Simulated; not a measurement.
Molecule: C₆H₈N (charge 0, doublet). It need not be the lowest isomer of its formula. 
Geometry from a B3LYP-D3(BJ)/def2-TZVP optimisation:
```xyz
15

C      2.4477    -0.6712     0.1217
C      1.0689    -0.1549    -0.0443
C      0.6688     1.0180    -0.8087
C     -0.6817     1.1029    -0.6757
C     -1.0680    -0.0206     0.1662
N      0.0045    -0.7498     0.5242
C     -2.4413    -0.3639     0.6033
H      2.8940    -0.9083    -0.8492
H      2.4448    -1.5656     0.7410
H      3.0922     0.0829     0.5847
H      1.3276     1.6709    -1.3600
H     -1.3489     1.8392    -1.0964
H     -2.4290    -1.2593     1.2211
H     -3.0937    -0.5320    -0.2593
H     -2.8849     0.4586     1.1735
```
Charge 0, spin multiplicity 2.
Markedly spin-contaminated UHF reference, which strains HF, MP2 and, less, CCSD(T): CC1=CC=C(C)[N]1.

Quantity: enthalpy of formation at 298 K (from the atomisation energy, B3LYP-D3(BJ)/def2-TZVP harmonic zero-point and thermal terms from the program, and the atoms' enthalpies of formation in the G2/97 table; no spin-orbit terms, and no core term in the frozen-core levels), in kJ/mol. Cores are frozen in the correlated levels unless marked. UHF or UKS for open shells. No spin-orbit coupling. No relativistic terms. The coupled-cluster limit lacks core correlation, which all-electron functionals hold. Basis-set limits of correlation are two-point, X^-3; Hartree-Fock from the larger set. [CCSD(T)-MP2]/basis is that difference in the basis named.

```tsv
level	program	enthalpy of formation at 298 K (kJ/mol)
revPBE-D4/def2-TZVPD	unnamed code + dftd4	117.4
B97M-V/def2-TZVPD	unnamed code	164.2
PBE0/6-31G*	unnamed code	102.3
r2SCAN0-D4/def2-TZVPD	unnamed code + dftd4	243.3
```

Question: What does RI-MP2/CBS(cc-pVTZ,cc-pVQZ)+[CCSD(T)-MP2]/cc-pVTZ give?

Answer: 210.3 kJ/mol, so r2SCAN0-D4/def2-TZVPD differs from it by 33.0 kJ/mol.
